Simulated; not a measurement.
Ligands exchanged one at a time, C F-H. All species are isolated molecules in the gas phase. Strings in code marks are SMILES.

Quantity: vertical ionisation energy (energy after one electron is removed minus that of the parent at the parent's geometry), in eV.

Case: `FC(F)F`. Geometry of `FC(F)F` (neutral, multiplicity 1, Å):

```xyz
5

F      1.1401    -0.6481    -0.1459
C     -0.0105     0.0068     0.0613
F     -1.0042    -0.6887    -0.5084
F      0.0679     1.2037    -0.5363
H     -0.1933     0.1262     1.1294
```

**Question.** Give the vertical ionisation energy (energy after one electron is removed minus that of the parent at the parent's geometry) at the level frozen-core CCSD(T)/cc-pVTZ // B3LYP-D3(BJ)/def2-TZVP.

**Answer.** 14.81 eV.
